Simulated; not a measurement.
Two isomers of C3H6O2: A = `C=C(O)CO`, B = `OC1COC1`.

Program: an electronic-structure code. Geometries: PBE0-D4/def2-TZVP. ΔE: electronic, gas phase. CBS: MP2 limit from def2 TZ/QZ plus the TZ coupled-cluster correction, frozen cores. Functionals use def2-TZVPP. B3LYP here is the variant with VWN-RPA as its local correlation; programs differ in this. Each species was taken in one conformer, which may not be the lowest.

(1) Which isomer does CCSD(T)/CBS put lower? Give the gap. (An estimate is asked.)

(2) Give E(B) − E(A) in kJ/mol with ωB97M-V, PBE-D4, HF/def2-TZVPP, CCSD(T)/def2-TZVPP, PBE0-D4, B3LYP, CCSD/def2-TZVPP. (Best estimate.)

Largest T1 diagnostic: 0.012.

Results:

(1) The program gave: A, by 71.8 kJ/mol.

(2) The program gave: ωB97M-V 67.7, PBE-D4 70.7, HF/def2-TZVPP 69.7, CCSD(T)/def2-TZVPP 69.5, PBE0-D4 63.6, B3LYP 78.9, CCSD/def2-TZVPP 66.7. None reverses the order clearly.

From PBE to PBE0 (25 % exact exchange), in def2-TZVPP and without D4, E(B) − E(A) moves by −7.2 kJ/mol.

Wall-clock times of runs on species here (11 atoms): PBE0-D4/def2-TZVPP single point (2 runs), 1.3 to 1.9 s each; CCSD(T)/def2-TZVPP single point (2 runs), 52 s to 2 min each. They ran on 4 threads of Arm Neoverse V2 or Intel Xeon Platinum 8581C. The hosts were shared, and the program was a development build.
